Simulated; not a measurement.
# C4H7NO (2-methyloxazoline) at MP2/cc-pVDZ

What is the energy change on altering one bond length of C4H7NO (2-methyloxazoline) at MP2/cc-pVDZ? 

Program for the calculation: unnamed code.

65 further runs of the same task are left out: 65 set aside as unsound or not needed. Runs told in other sessions of the task aren't counted.

### Step 1. The system as given

C4H7NO has 13 atoms, charge 0, and is taken as a singlet. SMILES: `CC1=NCCO1`. The coordinates come from a PBE0-D4/def2-TZVP relaxation.

Bond lengths: C1–C2 1.480 Å, C2–N3 1.265 Å, N3–C4 1.458 Å, C4–C5 1.539 Å, C2–O6 1.357 Å, C5–O6 1.435 Å, C1–H7 1.087 Å, C1–H8 1.092 Å, C1–H9 1.092 Å, C4–H10 1.093 Å, C4–H11 1.093 Å, C5–H12 1.092 Å, C5–H13 1.092 Å. Some angles: C1–C2–N3 126.6°, C1–C2–O6 114.9°, N3–C2–O6 118.5°, C2–N3–C4 106.8°, N3–C4–C5 104.8°, C4–C5–O6 103.8°, C2–O6–C5 106.1°, C2–C1–H7 109.6°, C2–C1–H8 110.1°, C2–C1–H9 110.1°.

### Step 2. The energy at MP2/cc-pVDZ

job.yaml

```yaml
basis:
  gaussian:
    orbitals: cc-pVDZ
crystal:
  periodic: [false, false, false]
  atoms:
    - {symbol: C, position_ang: [-1.359820, -0.816450, 1.439010]}
    - {symbol: C, position_ang: [-0.377510, -0.344290, 0.437550]}
    - {symbol: "N", position_ang: [0.524080, -1.035830, -0.117470]}
    - {symbol: C, position_ang: [1.239190, -0.145560, -1.023300]}
    - {symbol: C, position_ang: [0.543370, 1.217660, -0.863660]}
    - {symbol: O, position_ang: [-0.484280, 0.966720, 0.105630]}
    - {symbol: H, position_ang: [-1.197090, -1.872220, 1.640680]}
    - {symbol: H, position_ang: [-2.375960, -0.662720, 1.069020]}
    - {symbol: H, position_ang: [-1.258220, -0.243200, 2.363190]}
    - {symbol: H, position_ang: [2.297590, -0.110470, -0.751630]}
    - {symbol: H, position_ang: [1.180300, -0.529250, -2.045330]}
    - {symbol: H, position_ang: [0.070050, 1.576310, -1.779680]}
    - {symbol: H, position_ang: [1.198290, 1.999320, -0.474030]}
accuracy: high
correlation:
  method: mp2
  frozen_orbitals: {C: 1, H: 0, "N": 1, O: 1}
```

On the command line:

```console
$ dft run job.yaml --threads 1 --pin off --max-ram 3480MiB --events-out events.jsonl --progress --plain --runs-dir runs
```

The program printed:

```text
Warning: RAYON_NUM_THREADS=1 ignored (pool sized by the plan → 1); use --threads N
Functional definition: HF
  name "HF"
  exchange = exact_x
  correlation = 0
2940 factors; integrals over basis functions are off by at most 3.4e-9 eV
mean field evaluation 1: about -7748.1261 eV, gradient 3.5e1 eV
mean field evaluation 2: about -7748.4325 eV, gradient 3.5e1 eV
mean field evaluation 4: about -7751.6746 eV, gradient 5.0e0 eV
mean field evaluation 8: about -7751.7565 eV, gradient 2.1e-1 eV
mean field evaluation 16: about -7751.7567 eV, gradient 6.9e-9 eV
mean field -7751.75671996 eV, -284.8718051292 hartree, gradient 6.9e-9 eV, S^2 0.000000; 0 other end points of the search recorded, 0 dependent functions left out
6 core orbitals not correlated: weight in the atoms' cores, before any rotation towards them, 1.000 or more for the frozen orbitals, at most 0.000 for the correlated occupied ones
reference -7751.75671996 eV, -284.8718051292 hartree; 17, 17 occupied and 96, 96 virtual orbitals, 2940 factors
second order -24.10920825 eV of doubles, -0.00000000 eV of singles
Total energy: -7775.86592822 eV, -285.7578021907 hartree
```

It took 7.2 s on 1 thread of Arm Neoverse V2, shared host; peak memory 0.44 GiB.

### Step 3. The distorted shape, same level

run.yaml

```yaml
crystal:
  periodic: [false, false, false]
  atoms:
    - {symbol: C, position_ang: [-1.330375, -0.624605, 1.950025]}
    - {symbol: C, position_ang: [-0.348065, -0.152445, 0.948565]}
    - {symbol: "N", position_ang: [0.553525, -0.843985, 0.393545]}
    - {symbol: C, position_ang: [1.268635, 0.046285, -0.512285]}
    - {symbol: C, position_ang: [0.572815, 1.409505, -0.352645]}
    - {symbol: O, position_ang: [-0.454835, 1.158565, 0.616645]}
    - {symbol: H, position_ang: [-1.167645, -1.680375, 2.151695]}
    - {symbol: H, position_ang: [-2.346515, -0.470875, 1.580035]}
    - {symbol: H, position_ang: [-1.228775, -0.051355, 2.874205]}
    - {symbol: H, position_ang: [2.327035, 0.081375, -0.240615]}
    - {symbol: H, position_ang: [1.180300, -0.529250, -2.045330]}
    - {symbol: H, position_ang: [0.099495, 1.768155, -1.268665]}
    - {symbol: H, position_ang: [1.227735, 2.191165, 0.036985]}
basis:
  gaussian:
    orbitals: cc-pVDZ
total_charge: 0
magnetization:
  spin_polarized: false
  initial_magnetization: 0
correlation:
  method: mp2
  frozen_orbitals: {C: 1, H: 0, "N": 1, O: 1}
accuracy: high
```

On the command line:

```console
$ dft run run.yaml --threads 1 --pin off --max-ram 3480MiB --events-out events.jsonl --progress --plain --runs-dir runs
```

The program printed:

```text
Warning: RAYON_NUM_THREADS=1 ignored (pool sized by the plan → 1); use --threads N
[... 4 set-up lines as earlier in the session ...]
2939 factors; integrals over basis functions are off by at most 3.4e-9 eV
mean field evaluation 1: about -7745.9003 eV, gradient 3.5e1 eV
mean field evaluation 2: about -7746.2053 eV, gradient 3.5e1 eV
mean field evaluation 4: about -7749.4798 eV, gradient 4.9e0 eV
mean field evaluation 8: about -7749.5625 eV, gradient 1.9e-1 eV
mean field evaluation 16: about -7749.5628 eV, gradient 7.6e-9 eV
mean field -7749.56275383 eV, -284.7911783610 hartree, gradient 7.6e-9 eV, S^2 0.000000; 0 other end points of the search recorded, 0 dependent functions left out; unrestricted orbitals would lower it
6 core orbitals not correlated: weight in the atoms' cores, before any rotation towards them, 1.000 or more for the frozen orbitals, at most 0.000 for the correlated occupied ones
reference -7749.56275383 eV, -284.7911783610 hartree; 17, 17 occupied and 96, 96 virtual orbitals, 2939 factors
second order -24.32948598 eV of doubles, -0.00000000 eV of singles
Total energy: -7773.89223981 eV, -285.6852704796 hartree
```

Wall time 7.2 s (1 thread of Arm Neoverse V2, shared host); peak memory 0.44 GiB.

### Step 4. Summary of results

At MP2/cc-pVDZ, 6 core orbitals frozen:

| quantity | value |
| --- | --- |
| first shape: total energy | -285.75780 Eh |
| first shape: correlation energy (6 core orbitals frozen) | -886.0 mEh |
| distorted shape: total energy | -285.68527 Eh |
| distorted shape: correlation energy (6 core orbitals frozen) | -894.1 mEh |
| energy change with the C4–H11 bond stretched from 1.093 to 1.640 Å | 1.974 eV |

In words: One bond (distorted shape) is far stretched, which a spin-restricted single reference describes badly; perturbation theory on it can break down and give far too much correlation. With the C4–H11 bond stretched from 1.093 to 1.640 Å the energy rises by 1.97 eV (46 kcal/mol). The first shape isn't relaxed at this level, so the change isn't measured from a minimum. A restricted reference can't describe the breaking bond well at this length. The restricted solution (distorted shape) is unstable to spin breaking: an unrestricted one lies lower.
